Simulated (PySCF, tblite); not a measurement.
# CH3O+: changes of charge, part 3 of 3

tblite 0.8.0 and PySCF 2.14.0. Atoms count from 0.

## 23. Single point (CH3O radical, [CH2]O): wavefunction

Geometry: PBE0-D3(BJ)/def2-SVP.

The job: settings as JSON, then the geometry in Å.

```
{"job": {"kind": "sp", "xc": "MP2", "basis": "jun-cc-pV(T+d)Z", "grid": 2}, "charge": 0, "multiplicity": 2}
C     -0.385797    -0.012512     0.201915
O      0.788748    -0.497511    -0.261309
H     -1.196052    -0.744190     0.199912
H     -0.611150     1.052675     0.077405
H      1.437303     0.213110    -0.287256
```

Method: wavefunction single point, frozen core, gas phase.

Log:

```text
final grid: 38536 points
cycle   1  E = -114.4540542916  dE = -3.836e-02  |g| = 1.064e-01  |ddm| = 2.213e-01
cycle   2  E = -114.4616402453  dE = -7.586e-03  |g| = 5.122e-02  |ddm| = 1.357e-01
cycle   3  E = -114.4634499381  dE = -1.810e-03  |g| = 2.113e-02  |ddm| = 3.563e-02
cycle   4  E = -114.4645594314  dE = -1.109e-03  |g| = 7.349e-03  |ddm| = 6.625e-02
cycle   5  E = -114.4646189408  dE = -5.951e-05  |g| = 3.830e-03  |ddm| = 8.677e-03
cycle   6  E = -114.4646456636  dE = -2.672e-05  |g| = 1.359e-03  |ddm| = 6.449e-03
cycle   7  E = -114.4646492046  dE = -3.541e-06  |g| = 5.334e-04  |ddm| = 2.643e-03
cycle   8  E = -114.4646497326  dE = -5.280e-07  |g| = 1.546e-04  |ddm| = 1.259e-03
cycle   9  E = -114.4646497750  dE = -4.240e-08  |g| = 6.367e-05  |ddm| = 3.300e-04
cycle  10  E = -114.4646497821  dE = -7.154e-09  |g| = 2.721e-05  |ddm| = 1.228e-04
converged SCF energy = -114.4646497821
E(HF, exact integrals) = -114.4646835891
E(MP2) = -114.8609377962
```

Wall time 4.2 s (1 thread of Arm Neoverse V1, shared host); peak memory 0.66 GiB.

## 24. Changes of charge: MP2/jun-cc-pV(T+d)Z

This step combines the energies above: geometries from PBE0-D3(BJ)/def2-SVP, zero-point and thermal terms from PBE0-D3(BJ)/def2-SVP.

The job: settings as JSON, then the geometry in Å.

```
{"job": {"kind": "rx", "dirs": [-1], "geom": {"xc": "PBE0", "basis": "def2-SVP", "d3": "d3bj", "grid": 1}, "hess": 1, "level": {"xc": "MP2", "basis": "jun-cc-pV(T+d)Z"}}, "charge": 1, "multiplicity": 1}
C     -0.400079    -0.033791    -0.004990
O      0.770904    -0.440133     0.011790
H     -1.181919    -0.809451     0.030138
H     -0.646288     1.041192    -0.052843
H      1.474809     0.247698    -0.019356
```

Output (the driver's rows laid out field by field):

```text
ionisation and electron attachment, MP2/jun-cc-pV(T+d)Z // PBE0-D3(BJ)/def2-SVP

row 1
  change                  reduction
  charge                  0
  multiplicity            2
  vertical_ev             6.8898
  vertical_s2             0.764
  formula                 CH3O
  smiles                  [CH2]O
  kept                    yes
  pieces                  1
  point_group             C1
  adiabatic_electronic_ev 7.3453
  adiabatic_ev            7.43
  free_energy_ev          7.4558
  s2                      0.762
  bonds_moved             0 1 1.24 1.353; 1 4 0.985 0.962; 0 2 1.102 1.092; 0 3 1.104 1.096
  spin_on                 0 C 0.999; 1 O 0.098
  charge_moved            0 C -0.455; 1 O -0.236; 2 H -0.113; 3 H -0.112
  vertical_back_ev        7.9167
  relaxation_parent_ev    0.5714
  relaxation_ion_ev       0.4554
  reorganisation_ev       1.0268
```

It took 13 s on 1 thread of Arm Neoverse V1, shared host; peak memory 0.66 GiB.

Energy taken up on oxidation, or given off on reduction (eV; adiabatic with zero-point energy):

| change | product | vertical | adiabatic | free energy | reorganisation | ⟨S²⟩ |
| --- | --- | --- | --- | --- | --- | --- |
| reduction (multiplicity 2) | [CH2]O | 6.89 | 7.43 | 7.46 | 1.03 | 0.76 |

On reduction to multiplicity 2 charge changes most on C0 (-0.46 e), O1 (-0.24 e), H2 (-0.11 e); the spin sits on C0 (1.00), O1 (0.10); the bond C0–O1 goes from 1.240 to 1.353 Å.

## 25. Single point (CH₃O+): HF/jun-cc-pV(T+d)Z

Geometry: PBE0-D3(BJ)/def2-SVP.

The job: settings as JSON, then the geometry in Å.

```
{"job": {"kind": "sp", "xc": "HF", "basis": "jun-cc-pV(T+d)Z", "grid": 2}, "charge": 1, "multiplicity": 1}
C     -0.400079    -0.033791    -0.004990
O      0.770904    -0.440133     0.011790
H     -1.181919    -0.809451     0.030138
H     -0.646288     1.041192    -0.052843
H      1.474809     0.247698    -0.019356
```

Log:

```text
final grid: 38536 points
cycle   1  E = -114.1228133529  dE =  5.979e-01  |g| = 5.528e-01  |ddm| = 1.232e+00
cycle   2  E = -114.1966147238  dE = -7.380e-02  |g| = 2.483e-01  |ddm| = 4.376e-01
cycle   3  E = -114.2076325398  dE = -1.102e-02  |g| = 6.327e-02  |ddm| = 1.312e-01
cycle   4  E = -114.2083697008  dE = -7.372e-04  |g| = 1.852e-02  |ddm| = 4.213e-02
cycle   5  E = -114.2084477749  dE = -7.807e-05  |g| = 2.282e-03  |ddm| = 1.335e-02
cycle   6  E = -114.2084500370  dE = -2.262e-06  |g| = 5.342e-04  |ddm| = 2.577e-03
cycle   7  E = -114.2084501683  dE = -1.313e-07  |g| = 1.095e-04  |ddm| = 5.552e-04
cycle   8  E = -114.2084501752  dE = -6.912e-09  |g| = 2.666e-05  |ddm| = 1.273e-04
converged SCF energy = -114.2084501752
```

Wall time 0.27 s (1 thread of Arm Neoverse V1, shared host).

## 26. Single point (CH₃O radical): HF/jun-cc-pV(T+d)Z

Geometry: PBE0-D3(BJ)/def2-SVP, that of another charge or spin state.

The job: settings as JSON, then the geometry in Å.

```
{"job": {"kind": "sp", "xc": "HF", "basis": "jun-cc-pV(T+d)Z", "grid": 2}, "charge": 0, "multiplicity": 2}
C     -0.400079    -0.033791    -0.004990
O      0.770904    -0.440133     0.011790
H     -1.181919    -0.809451     0.030138
H     -0.646288     1.041192    -0.052843
H      1.474809     0.247698    -0.019356
```

Log:

```text
final grid: 38536 points
cycle   1  E = -114.4371086964  dE = -3.284e-02  |g| = 1.078e-01  |ddm| = 2.199e-01
cycle   2  E = -114.4445675968  dE = -7.459e-03  |g| = 5.910e-02  |ddm| = 1.555e-01
cycle   3  E = -114.4466486501  dE = -2.081e-03  |g| = 2.260e-02  |ddm| = 3.908e-02
cycle   4  E = -114.4479741320  dE = -1.325e-03  |g| = 1.057e-02  |ddm| = 7.406e-02
cycle   5  E = -114.4481497376  dE = -1.756e-04  |g| = 4.105e-03  |ddm| = 2.342e-02
cycle   6  E = -114.4481842142  dE = -3.448e-05  |g| = 1.402e-03  |ddm| = 7.933e-03
cycle   7  E = -114.4481877465  dE = -3.532e-06  |g| = 5.798e-04  |ddm| = 2.678e-03
cycle   8  E = -114.4481883496  dE = -6.031e-07  |g| = 1.564e-04  |ddm| = 1.388e-03
cycle   9  E = -114.4481883876  dE = -3.800e-08  |g| = 6.693e-05  |ddm| = 3.319e-04
cycle  10  E = -114.4481883938  dE = -6.172e-09  |g| = 2.868e-05  |ddm| = 1.259e-04
converged SCF energy = -114.4481883938
```

It took 0.39 s on 1 thread of Arm Neoverse V1, shared host.

## 27. Single point (CH₃O+): HF/jun-cc-pV(T+d)Z

Geometry: PBE0-D3(BJ)/def2-SVP, that of another charge or spin state.

The job: settings as JSON, then the geometry in Å.

```
{"job": {"kind": "sp", "xc": "HF", "basis": "jun-cc-pV(T+d)Z", "grid": 2}, "charge": 1, "multiplicity": 1}
C     -0.385797    -0.012512     0.201915
O      0.788748    -0.497511    -0.261309
H     -1.196052    -0.744190     0.199912
H     -0.611150     1.052675     0.077405
H      1.437303     0.213110    -0.287256
```

Log:

```text
final grid: 38536 points
cycle   1  E = -114.0756617170  dE =  4.207e-01  |g| = 6.062e-01  |ddm| = 1.216e+00
cycle   2  E = -114.1576971336  dE = -8.204e-02  |g| = 3.406e-01  |ddm| = 4.858e-01
cycle   3  E = -114.1787755284  dE = -2.108e-02  |g| = 8.560e-02  |ddm| = 1.717e-01
cycle   4  E = -114.1800842050  dE = -1.309e-03  |g| = 1.810e-02  |ddm| = 4.738e-02
cycle   5  E = -114.1801980677  dE = -1.139e-04  |g| = 3.650e-03  |ddm| = 1.705e-02
cycle   6  E = -114.1802067189  dE = -8.651e-06  |g| = 1.497e-03  |ddm| = 3.841e-03
cycle   7  E = -114.1802086908  dE = -1.972e-06  |g| = 5.993e-04  |ddm| = 1.889e-03
cycle   8  E = -114.1802090553  dE = -3.646e-07  |g| = 1.277e-04  |ddm| = 1.018e-03
cycle   9  E = -114.1802090705  dE = -1.517e-08  |g| = 2.729e-05  |ddm| = 2.255e-04
cycle  10  E = -114.1802090712  dE = -7.176e-10  |g| = 8.108e-06  |ddm| = 4.853e-05
converged SCF energy = -114.1802090712
```

Wall time 0.3 s (1 thread of Arm Neoverse V1, shared host).

## 28. Single point (CH₃O radical, [CH2]O): HF/jun-cc-pV(T+d)Z

Geometry: PBE0-D3(BJ)/def2-SVP.

The job: settings as JSON, then the geometry in Å.

```
{"job": {"kind": "sp", "xc": "HF", "basis": "jun-cc-pV(T+d)Z", "grid": 2}, "charge": 0, "multiplicity": 2}
C     -0.385797    -0.012512     0.201915
O      0.788748    -0.497511    -0.261309
H     -1.196052    -0.744190     0.199912
H     -0.611150     1.052675     0.077405
H      1.437303     0.213110    -0.287256
```

Log:

```text
final grid: 38536 points
cycle   1  E = -114.4540542916  dE = -3.836e-02  |g| = 1.064e-01  |ddm| = 2.213e-01
cycle   2  E = -114.4616402453  dE = -7.586e-03  |g| = 5.122e-02  |ddm| = 1.357e-01
cycle   3  E = -114.4634499381  dE = -1.810e-03  |g| = 2.113e-02  |ddm| = 3.563e-02
cycle   4  E = -114.4645594314  dE = -1.109e-03  |g| = 7.349e-03  |ddm| = 6.625e-02
cycle   5  E = -114.4646189408  dE = -5.951e-05  |g| = 3.830e-03  |ddm| = 8.677e-03
cycle   6  E = -114.4646456636  dE = -2.672e-05  |g| = 1.359e-03  |ddm| = 6.449e-03
cycle   7  E = -114.4646492046  dE = -3.541e-06  |g| = 5.334e-04  |ddm| = 2.643e-03
cycle   8  E = -114.4646497326  dE = -5.280e-07  |g| = 1.546e-04  |ddm| = 1.259e-03
cycle   9  E = -114.4646497750  dE = -4.240e-08  |g| = 6.367e-05  |ddm| = 3.300e-04
cycle  10  E = -114.4646497821  dE = -7.154e-09  |g| = 2.721e-05  |ddm| = 1.228e-04
converged SCF energy = -114.4646497821
```

It took 0.39 s on 1 thread of Arm Neoverse V1, shared host.

## 29. Changes of charge: HF/jun-cc-pV(T+d)Z

This step combines the energies above: geometries from PBE0-D3(BJ)/def2-SVP, zero-point and thermal terms from PBE0-D3(BJ)/def2-SVP.

The job: settings as JSON, then the geometry in Å.

```
{"job": {"kind": "rx", "dirs": [-1], "geom": {"xc": "PBE0", "basis": "def2-SVP", "d3": "d3bj", "grid": 1}, "hess": 1, "level": {"xc": "HF", "basis": "jun-cc-pV(T+d)Z"}}, "charge": 1, "multiplicity": 1}
C     -0.400079    -0.033791    -0.004990
O      0.770904    -0.440133     0.011790
H     -1.181919    -0.809451     0.030138
H     -0.646288     1.041192    -0.052843
H      1.474809     0.247698    -0.019356
```

Output (the driver's rows laid out field by field):

```text
ionisation and electron attachment, HF/jun-cc-pV(T+d)Z // PBE0-D3(BJ)/def2-SVP

row 1
  change                  reduction
  charge                  0
  multiplicity            2
  vertical_ev             6.5236
  vertical_s2             0.764
  formula                 CH3O
  smiles                  [CH2]O
  kept                    yes
  pieces                  1
  point_group             C1
  adiabatic_electronic_ev 6.9715
  adiabatic_ev            7.0563
  free_energy_ev          7.0821
  s2                      0.762
  bonds_moved             0 1 1.24 1.353; 1 4 0.985 0.962; 0 2 1.102 1.092; 0 3 1.104 1.096
  spin_on                 0 C 0.999; 1 O 0.098
  charge_moved            0 C -0.455; 1 O -0.236; 2 H -0.113; 3 H -0.112
  vertical_back_ev        7.74
  relaxation_parent_ev    0.7685
  relaxation_ion_ev       0.4479
  reorganisation_ev       1.2164
```

It took 1.5 s on 1 thread of Arm Neoverse V1, shared host.

Energy taken up on oxidation, or given off on reduction (eV; adiabatic with zero-point energy):

| change | product | vertical | adiabatic | free energy | reorganisation | ⟨S²⟩ |
| --- | --- | --- | --- | --- | --- | --- |
| reduction (multiplicity 2) | [CH2]O | 6.52 | 7.06 | 7.08 | 1.22 | 0.76 |

On reduction to multiplicity 2 charge changes most on C0 (-0.46 e), O1 (-0.24 e), H2 (-0.11 e); the spin sits on C0 (1.00), O1 (0.10); the bond C0–O1 goes from 1.240 to 1.353 Å.

## 30. What came out

What follows sums up all 3 parts.

| quantity | value |
| --- | --- |
| strongest single infrared mode (GFN2-xTB) | 3087 cm⁻¹, 199 km/mol |
| zero-point energy (GFN2-xTB) | 23.2 kcal/mol |
| point group | Cs |
| rotational constants (main isotopes) | 196.87, 34.63, 29.45 GHz |
| energy given off on adding an electron (PBE0-D3(BJ)/ma-def2-TZVP) | vertical 7.17 eV, adiabatic 7.64 eV |
| energy given off on adding an electron (CCSD(T)/jun-cc-pV(T+d)Z) | vertical 6.92 eV, adiabatic 7.48 eV |
| energy given off on adding an electron (MP2/jun-cc-pV(T+d)Z) | vertical 6.89 eV, adiabatic 7.43 eV |
| energy given off on adding an electron (HF/jun-cc-pV(T+d)Z) | vertical 6.52 eV, adiabatic 7.06 eV |

In words: All 9 modes are real, so the xTB geometry is a minimum. The strongest single mode, at 3087 cm⁻¹, moves mainly H4. GFN2-xTB is a fitted tight-binding method: band positions and strengths are rough. Its intensities can rank the bands wrongly. Over 3 steps the energy fell by 0.039 eV; of the close pairs, C0–O1 changed most, 1.222 to 1.240 Å (PBE0/def2-SVP). At PBE0-D3(BJ)/ma-def2-TZVP, relaxation with the zero-point term after reduction moves the energy given off from 7.17 eV (vertical) to 7.64 eV (adiabatic, with zero-point energy).
